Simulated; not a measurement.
Geometry (Å), basis STO-3G:
```xyz
11

O      0.08242    -0.65307    -0.27252
C      0.05944     0.81611     0.02420
C      1.27962    -1.22792     0.11218
C     -1.41576     1.14328     0.16617
H      0.38803     1.28228    -0.93384
H      1.20119    -2.32198    -0.00707
H      2.13925    -0.88865    -0.50002
H      1.53362    -0.98388     1.15824
H     -2.08406     0.76161    -0.64762
H     -1.83735     0.75180     1.10337
H     -1.53989     2.23455     0.19179
```

Output of a run of the program:

```
Functional definition: PBE0
integrals: 0.01 GiB planned
383 factors; integrals over basis functions are off by at most 3.4e-5 eV
mean field: 0.09 GiB planned
mean field evaluation 1: about -5191.7537 eV, gradient 1.9e1 eV
mean field evaluation 2: about -5192.3321 eV, gradient 1.5e1 eV
mean field evaluation 4: about -5192.9738 eV, gradient 2.4e-1 eV
mean field evaluation 8: about -5192.9601 eV, gradient 3.6e-3 eV
mean field -5192.96006042 eV, -190.8377623059 hartree, gradient 1.3e-5 eV, S^2 0.000000; 0 other end points of the search recorded, 0 dependent functions left out
reference -5192.96007689 eV, -190.8377629110 hartree; 17, 17 occupied and 10, 10 virtual orbitals, 383 factors
Total energy: -5192.96007689 eV, -190.8377629110 hartree
```

Write an input that produces this run.

This is not unique; one that fits is 
Input:
```yaml
crystal:
  periodic: [false, false, false]
  atoms:
    - {symbol: O, position_ang: [0.08242012, -0.65307308, -0.27251841]}
    - {symbol: C, position_ang: [0.05944358, 0.81611492, 0.02420122]}
    - {symbol: C, position_ang: [1.27962424, -1.22791635, 0.11217570]}
    - {symbol: C, position_ang: [-1.41575988, 1.14327758, 0.16617260]}
    - {symbol: H, position_ang: [0.38802558, 1.28228298, -0.93384472]}
    - {symbol: H, position_ang: [1.20119300, -2.32198246, -0.00706601]}
    - {symbol: H, position_ang: [2.13924714, -0.88864672, -0.50001802]}
    - {symbol: H, position_ang: [1.53362274, -0.98388112, 1.15823764]}
    - {symbol: H, position_ang: [-2.08405563, 0.76161145, -0.64762280]}
    - {symbol: H, position_ang: [-1.83735447, 0.75179719, 1.10337251]}
    - {symbol: H, position_ang: [-1.53988680, 2.23454646, 0.19179143]}
basis:
  gaussian:
    orbitals: STO-3G
hamiltonian:
  xc: {name: PBE0}
total_charge: -1
```
